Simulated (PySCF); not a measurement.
PySCF was given this input:
```python
from pyscf import gto, scf, dft

mol = gto.M(
    atom='''
O    -0.67653394    0.12080852    1.21849510
C    -0.06126888    0.12894007    0.10847307
C     0.32612189    1.21183915   -0.61146032
C     0.29018244   -1.25671085   -0.49963221
H     0.90307626   -1.82217287    0.20553908
H     0.12514782    2.21732524   -0.26908379
H     0.85011731    1.12295012   -1.55489426
H     0.83013761   -1.16372880   -1.44247163
H    -0.62642017   -1.82525203   -0.67133345
''',
    basis='def2-svp',
    charge=-1,
    verbose=3,
)

mf = dft.RKS(mol)
mf.xc = 'camb3lyp'
mf.kernel()
```

**Question.** What is the computed HOMO energy (CAMB3LYP/def2-SVP in PySCF)?

**Answer.** -0.27 eV

**Question.** Estimate the number of basis functions that CAMB3LYP/def2-SVP returns for this input.

**Answer.** 81

**Question.** Give the Mulliken (on the basis functions themselves) charges in atom order at the level CAMB3LYP/def2-SVP.

**Answer.** O1 -0.47, C2 0.04, C3 -0.24, C4 0.05, H5 -0.05, H6 -0.10, H7 -0.12, H8 -0.07, H9 -0.05

**Question.** Estimate the nuclear repulsion energy that CAMB3LYP/def2-SVP returns for this input.

**Answer.** 112.0037 Eh
